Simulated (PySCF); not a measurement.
# C6H8: NMR shifts, electronic excitations and K edges in gas and solvents, part 2 of 2

PySCF 2.14.0. Atoms count from 0. Earlier steps stand in the parts before.

**6. TDDFT and polarisability: PBE0/def2-SVPD in chloroform**

The job: settings as JSON, then the geometry in Å.

```
{"job": {"kind": "uv", "xc": "PBE0", "basis": "def2-SVPD", "solvent": "chloroform", "nstates": 6, "ntriplets": 0}, "charge": 0, "multiplicity": 1}
C      2.201860    -1.014039     1.377672
C      1.571237    -0.425791     0.525045
C      0.823292     0.265110    -0.489317
C     -0.183439     1.329195    -0.107949
C     -0.667533     0.027054    -0.654926
C     -1.395922    -0.961263     0.211958
H      2.765837    -1.531932     2.130370
H      1.383748     0.440251    -1.413807
H     -0.231235     2.224398    -0.732750
H     -0.319301     1.510604     0.961693
H     -0.997454     0.049072    -1.699164
H     -1.306656    -1.982426    -0.189703
H     -0.986821    -0.970859     1.232740
H     -2.466661    -0.711941     0.273795
```

With the program's defaults for keys left out, this is: TDDFT PBE0/def2-SVPD, vertical, IEF-PCM chloroform (non-equilibrium linear response), core orbitals frozen in the response.

The program printed:

```text
coarse grid: 11480 points
cycle   1  E = -232.8426717747  dE =  6.959e-01  |g| = 3.543e-01  |ddm| = 8.853e+00
cycle   2  E = -232.8494063509  dE = -6.735e-03  |g| = 3.261e-01  |ddm| = 1.902e+00
cycle   3  E = -232.8783062608  dE = -2.890e-02  |g| = 3.400e-02  |ddm| = 7.229e-01
cycle   4  E = -232.8785194800  dE = -2.132e-04  |g| = 1.723e-02  |ddm| = 1.153e-01
cycle   5  E = -232.8785942323  dE = -7.475e-05  |g| = 4.377e-03  |ddm| = 4.553e-02
cycle   6  E = -232.8785977729  dE = -3.541e-06  |g| = 2.170e-03  |ddm| = 1.300e-02
final grid: 110224 points
cycle   7  E = -232.9159190347  dE = -2.745e-05  |g| = 8.603e-03  |ddm| = 1.859e-01
cycle   8  E = -232.9158882981  dE =  3.074e-05  |g| = 1.389e-02  |ddm| = 3.583e-02
cycle   9  E = -232.9159376148  dE = -4.932e-05  |g| = 2.617e-03  |ddm| = 2.054e-02
cycle  10  E = -232.9159393172  dE = -1.702e-06  |g| = 2.302e-04  |ddm| = 4.260e-03
cycle  11  E = -232.9159393290  dE = -1.180e-08  |g| = 9.746e-05  |ddm| = 8.599e-04
cycle  12  E = -232.9159393315  dE = -2.464e-09  |g| = 1.910e-05  |ddm| = 2.715e-04
cycle  13  E = -232.9159393316  dE = -8.532e-11  |g| = 4.358e-06  |ddm| = 6.653e-05
converged SCF energy = -232.9159393316

Static polarisability (au): isotropic 85.424, principal 70.420 77.667 108.185

Singlet excitations
state   eV       nm        f      main configurations
  1   6.1690    201.0   0.00073   H->L 0.73, H->L+2 0.12
  2   6.5584    189.0   0.03158   H->L+1 0.50, H-1->L 0.33
  3   6.7348    184.1   0.00375   H-1->L+1 0.80
  4   7.0675    175.4   0.03919   H->L+2 0.77, H->L 0.14
  5   7.4399    166.6   0.07772   H-1->L+2 0.51, H-1->L 0.34
  6   7.6413    162.3   0.02690   H->L+4 0.49, H->L+3 0.25
```

Run time: 39 s. Hardware: 1 thread, shared host.

Key values: HOMO -7.21 eV, LUMO 0.72 eV; lowest singlet 6.17 eV.

**7. Excited states and response: PBE0/def2-SVPD in methanol**

Settings changed since step 6:

```diff
@@ -1,2 +1,2 @@
-{"job": {"kind": "uv", "xc": "PBE0", "basis": "def2-SVPD", "solvent": "chloroform", "nstates": 6, "ntriplets": 0}, "charge": 0, "multiplicity": 1}
+{"job": {"kind": "uv", "xc": "PBE0", "basis": "def2-SVPD", "solvent": "methanol", "nstates": 6, "ntriplets": 0}, "charge": 0, "multiplicity": 1}
 C      2.201860    -1.014039     1.377672
```

Level: TDDFT PBE0/def2-SVPD, vertical, IEF-PCM methanol (non-equilibrium linear response), core orbitals frozen in the response.

The program printed:

```text
coarse grid: 11480 points
cycle   1  E = -232.8448834210  dE =  6.938e-01  |g| = 3.517e-01  |ddm| = 8.855e+00
cycle   2  E = -232.8520653239  dE = -7.182e-03  |g| = 3.205e-01  |ddm| = 1.891e+00
cycle   3  E = -232.8798847204  dE = -2.782e-02  |g| = 3.418e-02  |ddm| = 7.203e-01
cycle   4  E = -232.8800876983  dE = -2.030e-04  |g| = 1.884e-02  |ddm| = 1.108e-01
cycle   5  E = -232.8801707865  dE = -8.309e-05  |g| = 6.658e-03  |ddm| = 4.601e-02
cycle   6  E = -232.8801799365  dE = -9.150e-06  |g| = 2.562e-03  |ddm| = 1.484e-02
final grid: 110224 points
cycle   7  E = -232.9174925166  dE = -2.640e-05  |g| = 9.027e-03  |ddm| = 1.855e-01
cycle   8  E = -232.9174607494  dE =  3.177e-05  |g| = 1.430e-02  |ddm| = 3.768e-02
cycle   9  E = -232.9175132193  dE = -5.247e-05  |g| = 2.531e-03  |ddm| = 2.156e-02
cycle  10  E = -232.9175148030  dE = -1.584e-06  |g| = 2.387e-04  |ddm| = 4.192e-03
cycle  11  E = -232.9175148160  dE = -1.306e-08  |g| = 9.375e-05  |ddm| = 8.636e-04
cycle  12  E = -232.9175148183  dE = -2.275e-09  |g| = 1.857e-05  |ddm| = 2.723e-04
cycle  13  E = -232.9175148184  dE = -8.214e-11  |g| = 4.144e-06  |ddm| = 6.639e-05
converged SCF energy = -232.9175148184

Static polarisability (au): isotropic 92.995, principal 78.032 84.066 116.888

Singlet excitations
state   eV       nm        f      main configurations
  1   6.1944    200.2   0.00062   H->L 0.76, H->L+2 0.11
  2   6.5792    188.4   0.03133   H->L+1 0.51, H-1->L 0.33
  3   6.7506    183.7   0.00363   H-1->L+1 0.81
  4   7.0806    175.1   0.03964   H->L+2 0.80, H->L 0.13
  5   7.4649    166.1   0.05963   H-1->L+2 0.61, H-1->L 0.27
  6   7.7126    160.8   0.04739   H->L+4 0.47, H->L+3 0.21
```

Wall time 44 s (1 thread, shared host).

This run: HOMO -7.26 eV, LUMO 0.73 eV; lowest singlet 6.19 eV.

**8. Core excitations: BHandHLYP/aug-pcX-1+pcseg-1**

Settings changed since step 7:

```diff
@@ -1,2 +1,2 @@
-{"job": {"kind": "uv", "xc": "PBE0", "basis": "def2-SVPD", "solvent": "methanol", "nstates": 6, "ntriplets": 0}, "charge": 0, "multiplicity": 1}
+{"job": {"kind": "xas", "xc": "BHandHLYP", "basis": {"default": "aug-pcX-1", "H": "pcseg-1"}}, "charge": 0, "multiplicity": 1}
 C      2.201860    -1.014039     1.377672
```

With the program's defaults for keys left out, this is: core-valence-separated TDA BHandHLYP/aug-pcX-1 H:pcseg-1, K edges, non-relativistic, gas phase.

The program printed:

```text
coarse grid: 11480 points
cycle   1  E = -233.0961532543  dE =  9.512e-01  |g| = 3.309e-01  |ddm| = 4.876e+00
cycle   2  E = -233.1195635465  dE = -2.341e-02  |g| = 1.873e-01  |ddm| = 9.389e-01
cycle   3  E = -233.1277335786  dE = -8.170e-03  |g| = 5.263e-02  |ddm| = 3.410e-01
cycle   4  E = -233.1282012497  dE = -4.677e-04  |g| = 3.135e-02  |ddm| = 1.203e-01
cycle   5  E = -233.1284389024  dE = -2.377e-04  |g| = 5.238e-03  |ddm| = 3.817e-02
cycle   6  E = -233.1284448145  dE = -5.912e-06  |g| = 1.460e-03  |ddm| = 9.395e-03
final grid: 110224 points
cycle   7  E = -233.1736271507  dE = -7.418e-05  |g| = 3.435e-03  |ddm| = 6.944e-02
cycle   8  E = -233.1736269399  dE =  2.108e-07  |g| = 3.334e-03  |ddm| = 9.632e-03
cycle   9  E = -233.1736295723  dE = -2.632e-06  |g| = 7.662e-04  |ddm| = 4.024e-03
cycle  10  E = -233.1736296795  dE = -1.073e-07  |g| = 3.909e-04  |ddm| = 1.197e-03
cycle  11  E = -233.1736297157  dE = -3.616e-08  |g| = 4.506e-05  |ddm| = 5.081e-04
cycle  12  E = -233.1736297162  dE = -5.252e-10  |g| = 1.060e-05  |ddm| = 9.040e-05
converged SCF energy = -233.1736297162

C K edge
   eV          f      from atoms
  283.516   0.06417   C0
  283.690   0.05014   C1
  283.770   0.07830   C0
  283.830   0.03466   C1
  285.461   0.00903   C5
  285.634   0.00900   C0
  285.803   0.01134   C3
  285.917   0.01571   C4
  286.098   0.03739   C3
  286.154   0.01456   C2
  286.159   0.02537   C5
  286.230   0.01345   C5
  286.271   0.05347   C4
  286.344   0.01969   C3
  286.439   0.00566   C0 C1
  286.499   0.00022   C1 C0
  286.589   0.01695   C2
  286.660   0.01257   C5
  286.858   0.00580   C0
  286.903   0.00442   C0
  287.048   0.00354   C3
  287.062   0.00428   C5
  287.099   0.00095   C1
  287.204   0.00067   C0 C1
  287.210   0.00853   C3 C4
  287.213   0.00258   C4 C3
  287.231   0.00203   C1 C0
  287.236   0.00078   C2
```

Wall time 45 s (1 thread, shared host).

**9. Side by side: NMR shifts**

Shifts (ppm) of some atoms, chosen among heavy atoms and hydrogens apart, with basis size and wall time:

```
                        run    C1    C0    C3    C5    C4    H6   H10  functions  time
PBE0/pcSseg-1 in chloroform  90.8  72.0  17.9  16.6  16.0  1.88  0.91        142  34 s
  PBE0/pcSseg-1 in methanol  91.7  72.3  18.2  16.8  16.3  2.00  0.99        142  30 s
```

The continuum's effect on the ground state:

```
   solvent      ε  polarisation energy (Eh)  μ (D)
chloroform   4.71                   -0.0044   1.25
  methanol  32.61                   -0.0063   1.36
```

**10. Comparing the runs: electronic excitations**

Excitations and ground-state properties, with basis size and wall time:

```
                         run  lowest singlet (eV)  brightest (eV)      f  gap (eV)  α (Å³)  μ (D)  functions  time
              PBE0/def2-SVPD                 6.11            7.38  0.060      7.77   10.23   1.00        184  49 s
PBE0/def2-SVPD in chloroform                 6.17            7.44  0.078      7.94   12.66   1.30        184  39 s
  PBE0/def2-SVPD in methanol                 6.19            7.46  0.060      7.99   13.78   1.43        184  44 s
```

The continuum's effect on the ground state:

```
   solvent      ε  polarisation energy (Eh)  μ (D)
chloroform   4.71                   -0.0043   1.30
  methanol  32.61                   -0.0063   1.43
```

**11. Outcome**

This closing draws on all 2 parts.

```
                                                                          quantity                                                  value
                                                                       point group                                                     C1
                                              rotational constants (main isotopes)                                   6.07, 2.85, 2.23 GHz
                                13C shifts against TMS (PBE0/pcSseg-1, chloroform)                  90.8, 72.0, 17.9, 16.6, 16.0, 7.5 ppm
1H shifts against TMS (PBE0/pcSseg-1, chloroform, means over atoms taken as alike)                 1.88, 1.35, 1.21, 0.94, 0.91, 0.26 ppm
                                                   lowest singlet (PBE0/def2-SVPD)                            6.11 eV (203 nm), f = 0.001
                                          brightest single state of those computed                            state 5, 7.38 eV, f = 0.060
                                                                          C K edge  first line 283.52 eV, strongest 283.77 eV (f = 0.078)
                                                          range of the shift of C1                                       90.8 to 91.7 ppm
                                                       range of the lowest singlet                                        6.11 to 6.19 eV
```

Relaxing lowered the energy by 0.057 eV in 3 steps; the close pair that moved most is C0–H6, from 1.049 to 1.074 Å. No frequency check was run at this level, so the end point may be a saddle. At PBE0/pcSseg-1: The widest tensor belongs to C1: span 303 ppm, with a paramagnetic part of -162 ppm. The first singlet state (HOMO→LUMO 0.69, HOMO→LUMO+2 0.12) lies at 6.11 eV and is dark; of the 6 states computed, the strongest absorption comes from state 5 at 7.38 eV. States above −ε(HOMO) lie where TDDFT describes them poorly and they hang on the basis; the brightest is among them. At the C edge the strongest single line lifts a 1s electron of C0 into several orbitals, led by LUMO+5 (weight 0.34), 0.3 eV above the first line. Absolute edge energies from this method are off by several eV; spacings are better. Across the 2 runs the shift of C1 moves most, between 90.8 (PBE0/pcSseg-1 in chloroform) and 91.7 ppm (PBE0/pcSseg-1 in methanol). Part of that comes from the computed reference. The continuum holds electrostatics alone: no hydrogen bonds to the solvent, and the gas-phase geometry is kept. The lowest singlet runs from 6.11 eV (PBE0/def2-SVPD) to 6.19 eV (PBE0/def2-SVPD in methanol), while the orbital gap spans 7.77 to 7.99 eV. The lowest state need not be the same one in every run.
